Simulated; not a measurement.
Nudged elastic band run: BFH$_{5}$P

Input file:

```yaml
crystal:
  periodic: [false, false, false]
  atoms:
    - { symbol: B, position_ang: [0.002607, 0.358665, -0.049284] }
    - { symbol: H, position_ang: [-0.231409, 0.752695, 1.070314] }
    - { symbol: H, position_ang: [1.113941, 0.22433, -0.506754] }
    - { symbol: F, position_ang: [-1.022692, 0.098771, -0.836606] }
    - { symbol: P, position_ang: [0.236256, -2.994775, 1.110344] }
    - { symbol: H, position_ang: [-0.723886, -2.591994, 0.133055] }
    - { symbol: H, position_ang: [1.337361, -2.465317, 0.370741] }
    - { symbol: H, position_ang: [0.072221, -1.804776, 1.88549] }
basis:
  gaussian: { orbitals: def2-SVP }
hamiltonian:
  xc: pbe0
  dispersion: d4
neb:
  order_check: false
  images: 7
  f_tol: 0.5
  max_iterations: 60
  final_atoms:
    - { symbol: B, position_ang: [0.18779875, -0.73024783, -0.33903634] }
    - { symbol: H, position_ang: [-0.41752916, 0.87447473, 2.31771025] }
    - { symbol: H, position_ang: [1.17420484, -0.02857323, -0.38869706] }
    - { symbol: F, position_ang: [-0.96097234, -0.20875978, -0.7349987] }
    - { symbol: P, position_ang: [0.24074816, -2.48435603, 0.42135192] }
    - { symbol: H, position_ang: [-0.681942, -3.12842677, -0.45037544] }
    - { symbol: H, position_ang: [1.43636685, -2.90970796, -0.22233222] }
    - { symbol: H, position_ang: [-0.19427611, 0.19319587, 2.57367761] }
  initial_path:
    images:
      - { positions_ang: [[0.002607, 0.358665, -0.049284], [-0.231409, 0.752695, 1.070314], [1.113941, 0.22433, -0.506754], [-1.022692, 0.098771, -0.836606], [0.236256, -2.994775, 1.110344], [-0.723886, -2.591994, 0.133055], [1.337361, -2.465317, 0.370741], [0.072221, -1.804776, 1.88549]] }
      - { positions_ang: [[0.00511621, 0.26982923, -0.03547693], [-0.17227236, 0.56302876, 1.18920999], [1.09695038, 0.16734914, -0.52608512], [-1.04881063, 0.07881763, -0.79233877], [0.19727777, -2.77030073, 1.00538871], [-0.71592483, -2.6704357, 0.05367905], [1.35936686, -2.48703413, 0.45081368], [0.0626956, -1.5736552, 1.8321094]] }
      - { positions_ang: [[0.00762543, 0.18099347, -0.02166986], [-0.11313572, 0.37336251, 1.30810598], [1.07995977, 0.11036827, -0.54541625], [-1.07492926, 0.05886427, -0.74807154], [0.15829954, -2.54582646, 0.90043343], [-0.70796367, -2.74887739, -0.0256969], [1.38137273, -2.50875126, 0.53088635], [0.05317019, -1.34253441, 1.7787288]] }
      - { positions_ang: [[0.01013464, 0.0921577, -0.00786279], [-0.05399909, 0.18369627, 1.42700196], [1.06296915, 0.05338741, -0.56474737], [-1.10104789, 0.0389109, -0.70380432], [0.11932131, -2.32135218, 0.79547814], [-0.7000025, -2.82731909, -0.10507285], [1.40337859, -2.5304684, 0.61095903], [0.04364479, -1.11141361, 1.7253482]] }
      - { positions_ang: [[0.01264385, 0.00332194, 0.00594428], [0.00513755, -0.00596998, 1.54589795], [1.04597853, -0.00359345, -0.58407849], [-1.12716652, 0.01895753, -0.65953709], [0.08034307, -2.09687791, 0.69052285], [-0.69204133, -2.90576078, -0.18444881], [1.42538446, -2.55218553, 0.69103171], [0.03411938, -0.88029282, 1.6719676]] }
      - { positions_ang: [[0.05643258, -0.18007051, -0.08030088], [-0.10052913, 0.2141412, 1.73885103], [1.07803511, -0.0098384, -0.53523313], [-1.08561797, -0.03797179, -0.67840249], [0.12044435, -2.19374744, 0.62323012], [-0.6895165, -2.96142728, -0.25093046], [1.42813005, -2.64156614, 0.46269072], [-0.02297949, -0.61192065, 1.8973951]] }
      - { positions_ang: [[0.1002213, -0.36346295, -0.16654603], [-0.2061958, 0.43425238, 1.9318041], [1.11009169, -0.01608334, -0.48638778], [-1.04406943, -0.09490112, -0.6972679], [0.16054562, -2.29061697, 0.55593739], [-0.68699167, -3.01709377, -0.31741212], [1.43087565, -2.73094675, 0.23434974], [-0.08007837, -0.34354848, 2.1228226]] }
      - { positions_ang: [[0.14401003, -0.54685539, -0.25279119], [-0.31186248, 0.65436355, 2.12475717], [1.14214826, -0.02232829, -0.43754242], [-1.00252088, -0.15183045, -0.7161333], [0.20064689, -2.3874865, 0.48864465], [-0.68446683, -3.07276027, -0.38389378], [1.43362125, -2.82032735, 0.00600876], [-0.13717724, -0.07517631, 2.3482501]] }
      - { positions_ang: [[0.18779875, -0.73024783, -0.33903634], [-0.41752916, 0.87447473, 2.31771025], [1.17420484, -0.02857323, -0.38869706], [-0.96097234, -0.20875978, -0.7349987], [0.24074816, -2.48435603, 0.42135192], [-0.681942, -3.12842677, -0.45037544], [1.43636685, -2.90970796, -0.22233222], [-0.19427611, 0.19319587, 2.57367761]] }
```

Run as:

```bash
$ dft run input.yaml --threads 1 --pin off --max-ram 2048MiB --backend cpu --events-out ev --progress --plain --runs-dir out
```

Output, in part (warnings, iteration lines, the closing report on the highest movable image, with atoms numbered from 0):

```
NEB end point (image 0): max|allowed force component| = 1.437e-2 eV/Å (the criterion of neb.relax_end_points is 1.000e-1)
NEB end point (image 8): max|allowed force component| = 9.879e-3 eV/Å (the criterion of neb.relax_end_points is 1.000e-1)
NEB iter   1: max|band force component| = 6.046e0 eV/Å  barrier→ = 3.1661 eV  barrier← = 3.1183 eV  Δτ_max = 0.2000 Å  (216 SCF iters)
NEB iter   2: max|band force component| = 2.781e0 eV/Å  barrier→ = 1.9715 eV  barrier← = 1.9237 eV  Δτ_max = 0.2000 Å  (230 SCF iters)
NEB iter   3: max|band force component| = 2.069e0 eV/Å  barrier→ = 1.7680 eV  barrier← = 1.7202 eV  Δτ_max = 0.2000 Å  (196 SCF iters)
NEB iter   4: max|band force component| = 2.190e0 eV/Å  barrier→ = 1.1336 eV  barrier← = 1.0859 eV  Δτ_max = 0.1019 Å  (191 SCF iters)
NEB iter   5: max|band force component| = 1.528e0 eV/Å  barrier→ = 0.9681 eV  barrier← = 0.9203 eV  Δτ_max = 0.0969 Å  (194 SCF iters)
NEB iter   6: max|band force component| = 6.035e-1 eV/Å  barrier→ = 0.9025 eV  barrier← = 0.8548 eV  Δτ_max = 0.1009 Å  (196 SCF iters)
NEB iter   7: max|band force component| = 6.815e-1 eV/Å  barrier→ = 0.8772 eV  barrier← = 0.8294 eV  CI = image 4  Δτ_max = 0.1080 Å  (198 SCF iters)
NEB iter   8: max|band force component| = 8.538e-1 eV/Å  barrier→ = 0.9924 eV  barrier← = 0.9447 eV  CI = image 4  Δτ_max = 0.0536 Å  (199 SCF iters)
NEB iter   9: max|band force component| = 8.359e-1 eV/Å  barrier→ = 0.9770 eV  barrier← = 0.9292 eV  CI = image 4  Δτ_max = 0.0536 Å  (198 SCF iters)
NEB iter  10: max|band force component| = 4.576e-1 eV/Å  barrier→ = 0.9605 eV  barrier← = 0.9127 eV  CI = image 4  Δτ_max = 0.0000 Å  (375 SCF iters)
Total energy: -12750.01458600 eV, -468.5543937651 hartree
Atom 0 at     0.041035    -0.318710     0.191025 Å, force    -0.158557    -0.030234    -0.031702 eV/Å
Atom 1 at    -0.054445     0.393677     1.293128 Å, force     0.007660    -0.029633    -0.007515 eV/Å
Atom 2 at     1.128234    -0.041247    -0.244848 Å, force     0.016020    -0.006025     0.069488 eV/Å
Atom 3 at    -1.089824    -0.181538    -0.551460 Å, force     0.048499     0.015327     0.018179 eV/Å
Atom 4 at     0.161491    -2.377953     0.943299 Å, force     0.054930    -0.033421     0.109242 eV/Å
Atom 5 at    -0.676649    -2.674874    -0.162610 Å, force    -0.016565     0.028439    -0.050206 eV/Å
Atom 6 at     1.396036    -2.546343     0.260668 Å, force    -0.006047    -0.005816    -0.027808 eV/Å
Atom 7 at    -0.121480    -0.675413     1.448099 Å, force     0.054060     0.061364    -0.079677 eV/Å
Dipole moment:     0.185716    -0.074394     0.190914 e Å
```

The forces met the threshold. The threshold of 0.5 eV/Å is loose, so the images may lie well off the minimum-energy path. The order of the stationary point at the top wasn't checked. The orbitals stay closed-shell, which can raise the energy where a bond breaks towards radicals; this wasn't checked here.

Final band (atoms are numbered from 1 in the order of the input):

```json
{"image": "0", "path coordinate (Å)": "0.00", "energy (eV)": "0.00", "B1–H2 (Å)": "1.21", "P5–H8 (Å)": "1.43", "B1–P5 (Å)": "3.56"}
{"image": "1", "path coordinate (Å)": "0.50", "energy (eV)": "0.01", "B1–H2 (Å)": "1.21", "P5–H8 (Å)": "1.43", "B1–P5 (Å)": "3.38"}
{"image": "2", "path coordinate (Å)": "1.00", "energy (eV)": "0.08", "B1–H2 (Å)": "1.22", "P5–H8 (Å)": "1.44", "B1–P5 (Å)": "3.01"}
{"image": "3", "path coordinate (Å)": "1.51", "energy (eV)": "0.41", "B1–H2 (Å)": "1.22", "P5–H8 (Å)": "1.52", "B1–P5 (Å)": "2.57"}
{"image": "4", "path coordinate (Å)": "2.02", "energy (eV)": "0.96", "B1–H2 (Å)": "1.32", "P5–H8 (Å)": "1.80", "B1–P5 (Å)": "2.20"}
{"image": "5", "path coordinate (Å)": "2.60", "energy (eV)": "0.50", "B1–H2 (Å)": "1.66", "P5–H8 (Å)": "2.27", "B1–P5 (Å)": "1.98"}
{"image": "6", "path coordinate (Å)": "3.19", "energy (eV)": "0.20", "B1–H2 (Å)": "2.18", "P5–H8 (Å)": "2.68", "B1–P5 (Å)": "1.93"}
{"image": "7", "path coordinate (Å)": "3.78", "energy (eV)": "0.07", "B1–H2 (Å)": "2.68", "P5–H8 (Å)": "3.07", "B1–P5 (Å)": "1.92"}
{"image": "8", "path coordinate (Å)": "4.36", "energy (eV)": "0.05", "B1–H2 (Å)": "3.16", "P5–H8 (Å)": "3.46", "B1–P5 (Å)": "1.91"}
```

Time of the run: 2.2 min on 1 thread of Arm Neoverse V2, on a shared host, peak memory 0.13 GiB.
